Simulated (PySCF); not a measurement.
PySCF input (M06-2X/def2-TZVPD):

```python
from pyscf import gto, scf, dft

mol = gto.M(
    atom='''
    C    -0.11694774    1.03088931   -0.00007554
    C     1.22198947    1.09440150    0.02281699
    Cl   -0.60067191   -0.88892025   -0.01186726
    H     1.92742678    0.26300953    0.03327278
    H     1.65374524    2.09688986    0.03202189
    ''',
    basis='def2-tzvpd',
    charge=-1,
    spin=0,
    verbose=4,
)

mf = dft.RKS(mol, xc='m062x').density_fit(auxbasis='def2-universal-jkfit')
mf.grids.level = 4
mf.conv_tol = 1e-9
mf.max_cycle = 100
mf.max_memory = 1500
mf.kernel()
if not mf.converged:
    mf = mf.newton()
    mf.kernel(mf.make_rdm1())
mf.analyze()
```

Part of the output, from SCF convergence through the first 107 of the 138 orbital energies:

```
Extra cycle  E= -537.558159618929  delta_E= -6.48e-12  |g|= 2.78e-06  |ddm|= 2.01e-05
converged SCF energy = -537.558159618929
**** SCF Summaries ****
Total Energy =                        -537.558159618928585
Nuclear Repulsion Energy =              76.247186380173915
One-electron Energy =                 -897.661823791147526
Two-electron Energy =                  283.856477792044984
Two-electron Coulomb Energy =          323.766391762489093
DFT Exchange-Correlation Energy =      -39.909913970444137
HOMO-LUMO gap [eV] =                     6.114038846808708
**** MO energy ****
MO #1   energy= -102.405359139027  occ= 2
MO #2   energy= -10.3595310231854  occ= 2
MO #3   energy= -10.3242034750994  occ= 2
MO #4   energy= -9.56734362706217  occ= 2
MO #5   energy= -7.28809155374875  occ= 2
MO #6   energy= -7.28501566986976  occ= 2
MO #7   energy= -7.28481370238293  occ= 2
MO #8   energy= -0.696029277928105 occ= 2
MO #9   energy= -0.611961357514588 occ= 2
MO #10  energy= -0.397042227568598 occ= 2
MO #11  energy= -0.309221068010995 occ= 2
MO #12  energy= -0.221553670531883 occ= 2
MO #13  energy= -0.182940069109813 occ= 2
MO #14  energy= -0.156912421360941 occ= 2
MO #15  energy= -0.102874806928735 occ= 2
MO #16  energy= -0.0686408869984128 occ= 2
MO #17  energy= 0.156045898243433  occ= 0
MO #18  energy= 0.171740974093639  occ= 0
MO #19  energy= 0.186621649939872  occ= 0
MO #20  energy= 0.193586611388537  occ= 0
MO #21  energy= 0.22501834383567   occ= 0
MO #22  energy= 0.232685863499038  occ= 0
MO #23  energy= 0.241238326320274  occ= 0
MO #24  energy= 0.261225512925177  occ= 0
MO #25  energy= 0.295255968263054  occ= 0
MO #26  energy= 0.320618380977319  occ= 0
MO #27  energy= 0.343745273416778  occ= 0
MO #28  energy= 0.348737547985647  occ= 0
MO #29  energy= 0.366923107282977  occ= 0
MO #30  energy= 0.378564361098165  occ= 0
MO #31  energy= 0.410766594906914  occ= 0
MO #32  energy= 0.418725068912761  occ= 0
MO #33  energy= 0.424024334526548  occ= 0
MO #34  energy= 0.428287886199769  occ= 0
MO #35  energy= 0.443102647348797  occ= 0
MO #36  energy= 0.461016340488865  occ= 0
MO #37  energy= 0.4621386416662    occ= 0
MO #38  energy= 0.466161258675852  occ= 0
MO #39  energy= 0.469530824502787  occ= 0
MO #40  energy= 0.496790788199392  occ= 0
MO #41  energy= 0.514167656911099  occ= 0
MO #42  energy= 0.516895499042099  occ= 0
MO #43  energy= 0.536733821263974  occ= 0
MO #44  energy= 0.546623750459068  occ= 0
MO #45  energy= 0.573325420923739  occ= 0
MO #46  energy= 0.594123361511162  occ= 0
MO #47  energy= 0.605807009104132  occ= 0
MO #48  energy= 0.609208549197352  occ= 0
MO #49  energy= 0.619676871533459  occ= 0
MO #50  energy= 0.663696183409765  occ= 0
MO #51  energy= 0.696443062734725  occ= 0
MO #52  energy= 0.712356372386648  occ= 0
MO #53  energy= 0.739412903124344  occ= 0
MO #54  energy= 0.745338638074791  occ= 0
MO #55  energy= 0.788100627156378  occ= 0
MO #56  energy= 0.840769075402515  occ= 0
MO #57  energy= 0.843135197181767  occ= 0
MO #58  energy= 0.871748715683591  occ= 0
MO #59  energy= 0.874706221288766  occ= 0
MO #60  energy= 0.896026029122057  occ= 0
MO #61  energy= 0.898588703224836  occ= 0
MO #62  energy= 0.909773436700872  occ= 0
MO #63  energy= 0.923733232151605  occ= 0
MO #64  energy= 0.960648780267665  occ= 0
MO #65  energy= 0.995953554204453  occ= 0
MO #66  energy= 1.01679106255284   occ= 0
MO #67  energy= 1.04738392897006   occ= 0
MO #68  energy= 1.11208312469977   occ= 0
MO #69  energy= 1.18966772095064   occ= 0
MO #70  energy= 1.26434996035193   occ= 0
MO #71  energy= 1.27491554087433   occ= 0
MO #72  energy= 1.31895326616353   occ= 0
MO #73  energy= 1.3832589685573    occ= 0
MO #74  energy= 1.39530192999997   occ= 0
MO #75  energy= 1.47295297528568   occ= 0
MO #76  energy= 1.57027532469678   occ= 0
MO #77  energy= 1.58224528237931   occ= 0
MO #78  energy= 1.73368789786371   occ= 0
MO #79  energy= 1.82728612957952   occ= 0
MO #80  energy= 1.93965891005736   occ= 0
MO #81  energy= 2.00348489884764   occ= 0
MO #82  energy= 2.03222900399947   occ= 0
MO #83  energy= 2.06590474868673   occ= 0
MO #84  energy= 2.12406123511749   occ= 0
MO #85  energy= 2.13675550835737   occ= 0
MO #86  energy= 2.14778944263909   occ= 0
MO #87  energy= 2.18190416062597   occ= 0
MO #88  energy= 2.20996288256249   occ= 0
MO #89  energy= 2.21849793441985   occ= 0
MO #90  energy= 2.22582638543061   occ= 0
MO #91  energy= 2.24268109604699   occ= 0
MO #92  energy= 2.27867718072901   occ= 0
MO #93  energy= 2.29951028851054   occ= 0
MO #94  energy= 2.36216854686808   occ= 0
MO #95  energy= 2.36310861637934   occ= 0
MO #96  energy= 2.37537000368494   occ= 0
MO #97  energy= 2.40761943367252   occ= 0
MO #98  energy= 2.42138410752243   occ= 0
MO #99  energy= 2.48268891721232   occ= 0
MO #100 energy= 2.59822765852415   occ= 0
MO #101 energy= 2.60606322782817   occ= 0
MO #102 energy= 2.67387447422495   occ= 0
MO #103 energy= 2.68726354489564   occ= 0
MO #104 energy= 2.73470466418699   occ= 0
MO #105 energy= 2.78397489608399   occ= 0
MO #106 energy= 2.83030617130096   occ= 0
MO #107 energy= 2.83313433188247   occ= 0
```
